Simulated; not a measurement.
Input file:

```yaml
crystal:
  periodic: [false, false, false]
  atoms:
    - {symbol: C, position_ang: [0.000000, 0.000000, 1.813037]}
    - {symbol: Ge, position_ang: [0.000000, 0.000000, -0.097202]}
    - {symbol: O, position_ang: [0.000000, 0.000000, -1.715835]}
basis:
  gaussian: {orbitals: cc-pVDZ, point_charges: [{charge: -0.50, position_ang: [4.853, 0.473, -0.891]}]}
magnetization: {spin_polarized: false, initial_magnetization: 4}
correlation: {active_space: {window: {electrons: 6, orbitals: 8}, states: [{multiplicity: 5, weights: [1, 0.5, 1]}, {multiplicity: 7, weights: [1]}], root: 2}}
output: {forces: true}
```

```sh
$ dft run in.yaml --threads 1 --pin off --events-out ev --progress --plain --max-ram 2393MiB
```

Output:

```
1016 factors; integrals over basis functions are off by at most 1.7e-7 eV
mean field evaluation 1: about -59526.7291 eV, gradient 4.1e1 eV
mean field evaluation 2: about -59526.7359 eV, gradient 4.1e1 eV
mean field evaluation 4: about -59529.2002 eV, gradient 2.4e1 eV
mean field evaluation 8: about -59532.3074 eV, gradient 4.6e-1 eV
mean field evaluation 16: about -59532.3246 eV, gradient 1.8e-3 eV
mean field evaluation 32: about -59532.1673 eV, gradient 8.0e-1 eV
mean field evaluation 64: about -59532.2419 eV, gradient 6.9e-1 eV
mean field evaluation 96: about -59531.6531 eV, gradient 1.3e-1 eV
mean field evaluation 128: about -59531.0024 eV, gradient 7.9e-1 eV
mean field evaluation 160: about -59531.6579 eV, gradient 6.2e-2 eV
mean field evaluation 192: about -59532.3246 eV, gradient 1.9e-2 eV
mean field -59532.32462726 eV, -2187.7725775927 hartree, gradient 1.6e-6 eV, S^2 6.000000; 12 other end points of the search recorded, 0 dependent functions left out
reference -59532.32462726 eV, -2187.7725775927 hartree; 25, 21 occupied and 30, 34 virtual orbitals, 1016 factors
state -59532.98483915 eV, -2187.7968399323 hartree
state -59532.85061088 eV, -2187.7919071345 hartree
state -59532.14864209 eV, -2187.7661102570 hartree
state -59530.28257131 eV, -2187.6975334210 hartree
the calculation of the forces begins
Total energy: -59532.14864209 eV, -2187.7661102570 hartree
Atom 0 at     0.000000     0.000000     1.813037 Å, force     0.241569     0.164682     2.956082 eV/Å
Atom 1 at     0.000000     0.000000    -0.097202 Å, force    -0.434515    -0.350051     3.649867 eV/Å
Atom 2 at     0.000000     0.000000    -1.715835 Å, force     0.242720     0.190221    -6.628222 eV/Å
Dipole moment:     0.115594     0.017671     0.053070 e Å
```

Forces (eV/Å):
```
C    0.242  0.165  2.956
Ge  -0.435 -0.350  3.650
O    0.243  0.190 -6.628
```

Ran on 1 thread of Arm Neoverse V1, shared host: 24 s wall, 0.19 GiB peak host memory.
